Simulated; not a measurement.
Reading a saddle point

A first-order saddle point of AlH5O, closed shell, PBE0-D4/def2-TZVP, with one imaginary mode of 1243i cm⁻¹:

```xyz
7
angstrom
Al -0.4004 -0.6326 0.0667
H 1.3643 -0.5131 0.1435
H -0.8551 -1.0356 -1.3964
H -0.9808 -1.2599 1.3937
H 0.9950 0.4877 0.1478
O -0.0096 1.1916 0.2057
H -0.1136 1.7620 -0.5611
```

Computed with an electronic-structure code (basis: def2-TZVPP and def2-QZVPP); correlated methods freeze the cores. Extrapolation: Hartree–Fock as exp(−7.88 √X), correlation as X^−2.97.

Q: Which contacts change along the imaginary mode, and what lies on either side? (Judge from chemistry; the calculation decides.)

A: Computed: The step is AlH₃ + H₂O → AlH₃O ([OH][AlH2]) + H₂, with the molecules in contact on both sides. Shortening one way: Al1–O6, H2–H5; lengthening the same way: Al1–H2, H5–O6.
```json
{"pair": "Al1–O6", "one side (Å)": "2.03", "saddle (Å)": "1.87", "other side (Å)": "1.70"}
{"pair": "H2–H5", "one side (Å)": "2.63", "saddle (Å)": "1.07", "other side (Å)": "0.75"}
{"pair": "Al1–H2", "one side (Å)": "1.60", "saddle (Å)": "1.77", "other side (Å)": "2.38"}
{"pair": "H5–O6", "one side (Å)": "0.96", "saddle (Å)": "1.23", "other side (Å)": "3.07"}
```

Q: Which side is lower, and how far does the saddle lie above each? (Judge from chemistry; the value comes from the calculation.)

A: The calculation gives: The side with Al1–O6, H2–H5 short is lower by 43.7 kJ/mol; the saddle lies 111.8 kJ/mol above it and 68.1 kJ/mol above the other (CCSD(T) at an estimated basis limit (MP2 extrapolated from triple and quadruple zeta, plus CCSD(T) − MP2 in triple zeta); electronic energies).

No T1 diagnostic of these runs exceeds 0.013.

The step is the kind of ligand exchange by which a precursor binds to a hydroxyl group, or is hydrolysed, in atomic layer deposition of oxides.

Labels in which every atom is bracketed show which atoms are joined, not bond orders.

For scale, one of the runs: CCSD(T)/def2-TZVPP, 143 basis functions, launched by `dft run in.yaml --threads 2 --pin off --events-out ev --progress --plain --max-ram 4352MiB`. Hardware: 2 CPU threads of an Intel Xeon Platinum 8488C, shared host. Wall time 6 s; peak host memory 0.81 GiB.
